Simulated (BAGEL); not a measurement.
**CASPT2(10,9)/6-31G(d) (density fitting with qzvpp-jkfit, spherical functions) run of HCN (hydrogen cyanide)**

Aim: the vertical singlet–triplet gap of HCN (hydrogen cyanide) at CASPT2(10,9)/6-31G* (density fitting with qzvpp-jkfit, spherical functions), from 2 runs. 

The calculation is run with BAGEL 1.2.2.

15 further runs of the same task are left out: 15 set aside as unsound or not needed.

## 1. Starting point

The species is HCN (3 atoms), meant as a singlet with charge 0. As SMILES, `C#N`. The shape is that of a PBE0-D4/def2-TZVP optimisation.

Bond lengths: C1–N2 1.146 Å, C1–H3 1.069 Å. Angles: N2–C1–H3 180.0°.

## 2. A single-point energy at CASPT2(10,9)/6-31G(d) (density fitting with qzvpp-jkfit, spherical functions)

The input, calc.json:

```json
{ "bagel": [

{
  "title": "molecule",
  "basis": "6-31gs.json",
  "df_basis": "qzvpp-jkfit",
  "angstrom": true,
  "geometry": [
    { "atom": "C", "xyz": [      -0.005600,      -0.024400,      -0.005600 ] },
    { "atom": "N", "xyz": [       0.252000,       1.061000,       0.255200 ] },
    { "atom": "H", "xyz": [      -0.246400,      -1.036600,      -0.249500 ] }
  ]
},

{ "title": "hf" },

{ "title": "casscf", "nstate": 1, "nact": 9, "nclosed": 2, "maxiter": 200, "natocc": true },

{ "title": "print", "file": "orbitals.molden", "orbitals": true },

{ "title": "smith", "method": "caspt2", "ms": true, "xms": true, "sssr": true, "shift": 0.0, "ncore": 2 }

]}
```

The basis set 6-31G* is read from a file made from the Basis Set Exchange's data (not shown).

Run with:

```sh
$ BAGEL_NUM_THREADS=1 BAGEL calc.json > calc.out
```

The program printed:

```text
* using 1 threads per process

  ===============================================================
  ===============================================================

  *** Geometry ***

  { "atom" : "C", "xyz" : [     -0.010582,     -0.046109,     -0.010582 ] },
  { "atom" : "N", "xyz" : [      0.476211,      2.004999,      0.482258 ] },
  { "atom" : "H", "xyz" : [     -0.465629,     -1.958890,     -0.471487 ] },

  Number of auxiliary basis functions:      170

  Since a DF basis is specified, we compute 2- and 3-index integrals:
    o Being stored without compression. Storage requirement is 0.001 GB

  Number of basis functions:       30
  Number of electrons      :       14

    * METHOD: MOLECULE                             0.02

  *** RHF ***

  === Nuclear Repulsion ===
    24.0441685740

      * DIIS with orbital gradients will be used.

[... 6 lines left out ...]
    * SCF iteration converged.
[... 1 line left out ...]
    * Permanent dipole moment:
[... 22 lines left out ...]
    * Second-order optimization converged. *
[... 11 lines left out ...]
     * ci vector, state   0, <S^2> = 0.0000
[... 7 lines left out ...]
    * METHOD: CASSCF                               3.95

    * METHOD: PRINT                                0.00

  === SMITH program ===

    * freezing 2 orbitals

    * Approximate memory requirement for SMITH calulation per MPI process:
      o Storage requirement for T-amplitude, lambda, and residual is 0.00 GB
      o Storage requirement for MO integrals is 0.00 GB
    * Calculating and saving rdm4f

    * Zeroth order energy : state  0       -6.8776896678

    * CASPT2 iteration is performed using redundant basis

      ---- iteration ----

        0    -0.13484992     0.01020005      0.12
        1    -0.13581419     0.00097095      0.13
        2    -0.13582836     0.00012136      0.12
        3    -0.13582853     0.00001255      0.12
        4    -0.13582853     0.00000138      0.13
        5    -0.13582853     0.00000018      0.12

      -------------------

    * CASPT2 energy : state  0      -93.1580570902
        reference weight              0.9629522831

    * METHOD: SMITH                                4.63

  ===============================================================
```

Run time: 9 s. Hardware: 1 thread of Arm Neoverse V2, shared host; peak memory 1.3 GiB.

## 3. The triplet

The input, input.json:

```json
{ "bagel" : [

{
  "title" : "molecule",
  "basis" : "6-31gs.json",
  "df_basis" : "qzvpp-jkfit",
  "angstrom" : true,
  "geometry" : [
    { "atom" : "C", "xyz" : [   -0.005600,   -0.024400,   -0.005600 ] },
    { "atom" : "N", "xyz" : [    0.252000,    1.061000,    0.255200 ] },
    { "atom" : "H", "xyz" : [   -0.246400,   -1.036600,   -0.249500 ] }
  ]
},
{
  "title" : "hf"
},
{
  "title" : "casscf",
  "nstate" : 1,
  "nact" : 9,
  "nclosed" : 2,
  "nspin" : 2,
  "maxiter" : 200,
  "natocc" : true
},
{
  "title" : "print",
  "file" : "orbitals.molden",
  "orbitals" : true
},
{
  "title" : "smith",
  "method" : "caspt2",
  "ms" : true,
  "xms" : true,
  "sssr" : true,
  "shift" : 0.0,
  "ncore" : 2
}

]}
```

The basis set 6-31G* is read from a file made from the Basis Set Exchange's data (not shown).

Run with:

```sh
$ BAGEL_NUM_THREADS=1 BAGEL input.json > input.out
```

The program printed:

```text
* using 1 threads per process

  ===============================================================
  ===============================================================

  *** Geometry ***

  { "atom" : "C", "xyz" : [     -0.010582,     -0.046109,     -0.010582 ] },
  { "atom" : "N", "xyz" : [      0.476211,      2.004999,      0.482258 ] },
  { "atom" : "H", "xyz" : [     -0.465629,     -1.958890,     -0.471487 ] },

  Number of auxiliary basis functions:      170

  Since a DF basis is specified, we compute 2- and 3-index integrals:
    o Being stored without compression. Storage requirement is 0.001 GB

  Number of basis functions:       30
  Number of electrons      :       14

    * METHOD: MOLECULE                             0.02

  *** RHF ***

  === Nuclear Repulsion ===
    24.0441685740

      * DIIS with orbital gradients will be used.

[... 6 lines left out ...]
    * SCF iteration converged.
[... 1 line left out ...]
    * Permanent dipole moment:
[... 22 lines left out ...]
    * Second-order optimization converged. *
[... 19 lines left out ...]
     * ci vector, state   0, <S^2> = 2.0000
[... 6 lines left out ...]
    * METHOD: CASSCF                               2.93

    * METHOD: PRINT                                0.00

  === SMITH program ===

    * freezing 2 orbitals

    * Approximate memory requirement for SMITH calulation per MPI process:
      o Storage requirement for T-amplitude, lambda, and residual is 0.00 GB
      o Storage requirement for MO integrals is 0.00 GB
    * Calculating and saving rdm4f

    * Zeroth order energy : state  0       -6.1345667971

    * CASPT2 iteration is performed using redundant basis

      ---- iteration ----

        0    -0.15633772     0.00846887      0.13
        1    -0.15719500     0.00084343      0.12
        2    -0.15720919     0.00009952      0.12
        3    -0.15720940     0.00001210      0.12
        4    -0.15720940     0.00000139      0.12
        5    -0.15720940     0.00000015      0.12

      -------------------

    * CASPT2 energy : state  0      -92.9188851353
        reference weight              0.9515576483

    * METHOD: SMITH                                4.13

  ===============================================================
```

It took 7.5 s on 1 thread of Arm Neoverse V2, shared host; peak memory 0.86 GiB.

## 4. Outcome

Level: CASPT2(10,9)/6-31G* (density fitting with qzvpp-jkfit, spherical functions), 2 core orbitals frozen.

| quantity | value |
| --- | --- |
| singlet: total energy | -93.15806 Eh |
| triplet: total energy | -92.91889 Eh |
| vertical energy of the triplet above the singlet | 6.508 eV |

At this shape the triplet lies 6.51 eV (150 kcal/mol) above the singlet.
